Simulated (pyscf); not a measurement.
Single points on ωB97X-D3(BJ)/def2-SVP structures (PySCF, gas phase).

Problem. HC≡N + CH₃• -> •HC=N–CH₃
Surface: doublet. Broken: none. Formed: C–N. Give ΔE‡ and ΔE from PBE/def2-TZVP, relative to the separated reactants.

Solution. ΔE‡ = 36.2 kJ/mol, ΔE = -57.9 kJ/mol. CCSD(T)/def2-TZVPP + ΔMP2(QZVPP) gives 77.2 kJ/mol and -20.8 kJ/mol. Zero-point energy shifts the barrier by +9.5 kJ/mol. It is an addition, with an imaginary mode of 681i cm⁻¹. On the product side the descent ends in the cis form (H and CH₃ on the same side of C=N; no frequency run), 18.8 kJ/mol over the lowest minimum found, the trans form that ΔE refers to, and 90.6 kJ/mol under the saddle at ωB97X-D3(BJ)/def2-TZVP. At ωB97X-D3(BJ)/def2-TZVP the barrier from the zero used here is 66.7 kJ/mol. This is the saddle that the search found; another between the same sides may lie lower. The CCSD(T) − MP2 part came from the unnamed code, without density fitting, on the same reference. A UHF reference is spin-contaminated (<S²> up to 1.00), which harms MP2 most.
